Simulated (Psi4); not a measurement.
**CH3ClSi (SMILES C[Si]Cl) at wB97X/6-311+G(d,p)**

What is the vertical singlet–triplet gap of CH3ClSi at wB97X/6-311+G**? 

The results are computed with Psi4 1.11.

1 further run of the same task is left out (set aside as unsound or not needed).

**1. Starting point**

The species is CH3ClSi (6 atoms), meant as a singlet with charge 0. As SMILES, `C[Si]Cl`. Geometry: relaxed at PBE0-D4/def2-TZVP.

Bond lengths: C1–Si2 1.887 Å, Si2–Cl3 2.093 Å, C1–H4 1.096 Å, C1–H5 1.093 Å, C1–H6 1.096 Å. Angles: C1–Si2–Cl3 98.3°, Si2–C1–H4 110.2°, Si2–C1–H5 111.6°, Si2–C1–H6 110.2°, H4–C1–H5 109.0°, H4–C1–H6 106.7°, H5–C1–H6 109.0°.

**2. Energy and forces at wB97X/6-311+G(d,p)**

File job.dat:

```
memory 1.6 GB

molecule geom {
  C     -0.420900     0.376200    -0.177100
  Si     0.228200    -0.642100     1.273100
  Cl     1.857700    -1.533900     0.308500
  H      0.353800     1.065800    -0.531400
  H     -1.308700     0.949900     0.100100
  H     -0.668100    -0.280000    -1.019400
  units angstrom
  symmetry c1
  no_reorient
  no_com
}

set {
  puream               true
  e_convergence        1e-09
  d_convergence        1e-08
  scf_type             pk
  dft_radial_points    99
  dft_spherical_points 590
}

result, w = gradient('wb97x/6-311+G**', return_wfn=True)
oeprop(w, 'MULLIKEN_CHARGES', 'WIBERG_LOWDIN_INDICES', 'LOWDIN_CHARGES')
```

Launch:

```console
psi4 job.dat job.out -n 1
```

job.out:

```text
[...]
  Running in c1 symmetry.
[...]
  Nuclear repulsion =  128.153233316674061
[...]
  Multiplicity = 1
[...]
  Nalpha       = 20
  Nbeta        = 20
[...]
    Number of basis functions: 100
[...]
   @RKS iter   1:  -789.45828556337494   -4.60584e-01   6.02307e-03 ADIIS/DIIS
[...]
   @RKS iter  11:  -789.61704011305051   -2.95586e-11   9.00457e-09 DIIS
[...]
    Orbital Energies [Eh]
    ---------------------
    Doubly Occupied:
       1A   -101.508658     2A    -66.157102     3A    -10.251860
       4A     -9.544334     5A     -7.304507     6A     -7.300540
       7A     -7.298259     8A     -5.421594     9A     -3.782316
      10A     -3.777403    11A     -3.770556    12A     -0.954541
      13A     -0.842940    14A     -0.601775    15A     -0.535588
      16A     -0.530184    17A     -0.470825    18A     -0.442567
      19A     -0.431365    20A     -0.333073
[...]
  @RKS Final Energy:  -789.61704011305051
   => Energetics <=
    Nuclear Repulsion Energy =            128.1532333166740614
    One-Electron Energy =               -1344.6660720676245546
    Two-Electron Energy =                 468.6905986835929525
    DFT Exchange-Correlation Energy =     -41.7948000456927744
    Empirical Dispersion Energy =           0.0000000000000000
    VV10 Nonlocal Energy =                  0.0000000000000000
    Total Energy =                       -789.6170401130503933
[...]
 Multipole Moments:
 ------------------------------------------------------------------------------------
     Multipole            Electronic (a.u.)      Nuclear  (a.u.)        Total (a.u.)
 ------------------------------------------------------------------------------------
 L = 1.  Multiply by 2.5417464519 to convert [e a0] to [Debye]
 Dipole X            :        -58.5072862           57.8772090           -0.6300773
 Dipole Y            :         59.2490364          -58.7190820            0.5299545
 Dipole Z            :        -38.9816892           38.8425646           -0.1391246
 Magnitude           :                                                    0.8349879
[...]
  -Total Gradient:
     Atom            X                  Y                   Z
    ------   -----------------  -----------------  -----------------
       1       -0.001020843742     0.001269889899    -0.001328555325
       2        0.002324008773    -0.001261312477    -0.001406252914
       3       -0.001896059619     0.000924154004     0.001426999374
       4        0.000022746906    -0.000466228670     0.000559866514
       5        0.000333981140    -0.000346537121     0.000232601176
       6        0.000242091726    -0.000179939308     0.000669263351
[...]
  Mulliken Charges: (a.u.)
   Center  Symbol    Alpha    Beta     Spin     Total
       1     C     3.34801  3.34801  0.00000 -0.69601
       2    SI     6.80709  6.80709  0.00000  0.38581
       3    CL     8.61001  8.61001  0.00000 -0.22002
       4     H     0.41004  0.41004  0.00000  0.17992
       5     H     0.41480  0.41480  0.00000  0.17039
       6     H     0.41005  0.41005  0.00000  0.17989
   Total alpha = 20.00000, Total beta = 20.00000, Total charge =  0.00000
  Lowdin Charges: (a.u.)
   Center  Symbol    Alpha    Beta     Spin     Total
[...]
```

Wall time 17 s (1 thread of Intel Xeon 6975P-C (Granite Rapids), shared host); peak memory 0.89 GiB.

**3. The triplet, same level**

File ch3clsi.json:

```json
{
  "schema_name": "qcschema_input",
  "schema_version": 1,
  "molecule": {
    "schema_name": "qcschema_molecule",
    "schema_version": 2,
    "symbols": ["C", "Si", "Cl", "H", "H", "H"],
    "geometry": [-0.79538573, 0.71091497, -0.3346705, 0.4312355, -1.21339314, 2.40581033, 3.51054422, -2.8986509, 0.58298051, 0.6685851, 2.0140701, -1.00420046, -2.47308458, 1.79505085, 0.18916159, -1.26252602, -0.52912331, -1.92638681],
    "molecular_charge": 0,
    "molecular_multiplicity": 3,
    "fix_symmetry": "c1"
  },
  "driver": "gradient",
  "model": {
    "method": "wb97x",
    "basis": "6-311+G**"
  },
  "keywords": {
    "reference": "uks",
    "puream": true,
    "e_convergence": 1e-09,
    "d_convergence": 1e-08,
    "scf_type": "pk",
    "dft_radial_points": 99,
    "dft_spherical_points": 590,
    "maxiter": 200,
    "scf_properties": ["DIPOLE", "MULLIKEN_CHARGES", "MAYER_INDICES"]
  }
}
```

Launch:

```console
psi4 --qcschema ch3clsi.json -n 1 --memory 1600MB
```

stdout:

```text
[...]
  Running in c1 symmetry.
[...]
  Nuclear repulsion =  128.153233365116392
[...]
  Multiplicity = 3
[...]
  Nalpha       = 21
  Nbeta        = 19
[...]
    Number of basis functions: 100
[...]
   @UKS iter   1:  -789.39342944961129   -3.95726e-01   5.83832e-03 DIIS/ADIIS
[...]
   @UKS iter  13:  -789.55164619527739   -1.97815e-11   9.70332e-09 DIIS
[...]
   @S^2 Observed:                2.003614091E+00
[...]
    Orbital Energies [Eh]
    ---------------------
    Alpha Occupied:
       1A   -101.510496     2A    -66.154228     3A    -10.277050
       4A     -9.545267     5A     -7.306978     6A     -7.300280
       7A     -7.300049     8A     -5.420171     9A     -3.778543
      10A     -3.776640    11A     -3.775353    12A     -0.955827
      13A     -0.854989    14A     -0.624132    15A     -0.546533
      16A     -0.540310    17A     -0.481004    18A     -0.447224
      19A     -0.439652    20A     -0.377463    21A     -0.267783
    Alpha Virtual:
      22A      0.048501    23A      0.060364    24A      0.068693
      25A      0.082844    26A      0.110366    27A      0.114538
[...]
  @UKS Final Energy:  -789.55164619527739
   => Energetics <=
    Nuclear Repulsion Energy =            128.1532333651163924
    One-Electron Energy =               -1344.5446063564231736
    Two-Electron Energy =                 468.6299193731299511
    DFT Exchange-Correlation Energy =     -41.7901925771005835
    Empirical Dispersion Energy =           0.0000000000000000
    VV10 Nonlocal Energy =                  0.0000000000000000
    Total Energy =                       -789.5516461952773852
[...]
 Multipole Moments:
 ------------------------------------------------------------------------------------
     Multipole            Electronic (a.u.)      Nuclear  (a.u.)        Total (a.u.)
 ------------------------------------------------------------------------------------
 L = 1.  Multiply by 2.5417464519 to convert [e a0] to [Debye]
 Dipole X            :          4.0536914           -4.8083688           -0.7546775
 Dipole Y            :         -4.0811634            4.6253043            0.5441409
 Dipole Z            :          2.7527376           -2.6683698            0.0843678
 Magnitude           :                                                    0.9342084
[...]
  Mulliken Charges: (a.u.)
   Center  Symbol    Alpha    Beta     Spin     Total
       1     C     3.33689  3.25196  0.08494 -0.58885
       2    SI     7.80462  5.99903  1.80558  0.19635
       3    CL     8.61735  8.53978  0.07757 -0.15713
       4     H     0.41398  0.39543  0.01854  0.19059
       5     H     0.41318  0.41835 -0.00517  0.16848
       6     H     0.41399  0.39545  0.01854  0.19056
   Total alpha = 21.00000, Total beta = 19.00000, Total charge = -0.00000
  Mayer Bond Indices:
[...]
  -Total Gradient:
     Atom            X                  Y                   Z
    ------   -----------------  -----------------  -----------------
       1        0.013312268366    -0.011777815702     0.004394967385
       2       -0.011838918950     0.003461561013     0.015426538980
       3       -0.001892324740     0.005314332717    -0.010740962669
       4       -0.000245429163     0.000940506668    -0.005459092788
       5       -0.000206238879    -0.000354697657     0.001410105229
       6        0.000848955952     0.002404227453    -0.004952623666
[...]
```

The result, in JSON:

```text
{
 "driver": "gradient",
 "model": {
  "method": "wb97x",
  "basis": "6-311+G**"
 },
 "success": true,
 "return_result": [0.01331226836645373, -0.011777815701631153, 0.004394967385124009, -0.011838918950193122, 0.003461561013048216, 0.015426538979726429, -0.0018923247403538346, 0.005314332716568289, -0.010740962669193527, -0.0002454291626063365, 0.0009405066676100304, -0.005459092787781623, -0.00020623887876358715, -0.0003546976569791388, 0.001410105228986977, 0.0008489559515806738, 0.0024042274531519414, -0.004952623665739869],
 "properties": {
  "calcinfo_nbasis": 100,
  "calcinfo_nmo": 100,
  "calcinfo_nalpha": 21,
  "calcinfo_nbeta": 19,
  "calcinfo_natom": 6,
  "nuclear_repulsion_energy": 128.1532333651164,
  "return_energy": -789.5516461952774,
  "return_gradient": [0.01331226836645373, -0.011777815701631153, 0.004394967385124009, -0.011838918950193122, 0.003461561013048216, 0.015426538979726429, -0.0018923247403538346, 0.005314332716568289, -0.010740962669193527, -0.0002454291626063365, 0.0009405066676100304, -0.005459092787781623, -0.00020623887876358715, -0.0003546976569791388, 0.001410105228986977, 0.0008489559515806738, 0.0024042274531519414, -0.004952623665739869],
  "scf_one_electron_energy": -1344.5446063564232,
  "scf_two_electron_energy": 468.62991937312995,
  "scf_xc_energy": -41.79019257710058,
  "scf_dipole_moment": [-0.7546774716008731, 0.5441409157964223, 0.08436783753589783],
  "scf_total_energy": -789.5516461952774,
  "scf_total_gradient": [0.01331226836645373, -0.011777815701631153, 0.004394967385124009, -0.011838918950193122, 0.003461561013048216, 0.015426538979726429, -0.0018923247403538346, 0.005314332716568289, -0.010740962669193527, -0.0002454291626063365, 0.0009405066676100304, -0.005459092787781623, -0.00020623887876358715, -0.0003546976569791388, 0.001410105228986977, 0.0008489559515806738, 0.0024042274531519414, -0.004952623665739869],
  "scf_iterations": 13
 }
}
```

Run time: 24 s. Hardware: 1 thread of Intel Xeon 6975P-C (Granite Rapids), shared host; peak memory 0.89 GiB.

**4. Summary of results**

At wB97X/6-311+G**:

```
                                        quantity          value
                           singlet: total energy  -789.61704 Eh
                          singlet: dipole moment         2.12 D
                            singlet: HOMO energy       -9.06 eV
                            singlet: LUMO energy       -0.61 eV
                          singlet: HOMO–LUMO gap        8.46 eV
               singlet: largest force on an atom     0.154 eV/Å
                           triplet: total energy  -789.55165 Eh
                          triplet: dipole moment         2.37 D
     triplet: HOMO energy (highest over α and β)       -7.29 eV
      triplet: LUMO energy (lowest over α and β)       -2.76 eV
                                   triplet: ⟨S²⟩          2.004
               triplet: largest force on an atom     1.016 eV/Å
vertical energy of the triplet above the singlet       1.779 eV
```

**Reading.** At this shape the triplet lies 1.78 eV (41 kcal/mol) above the singlet.
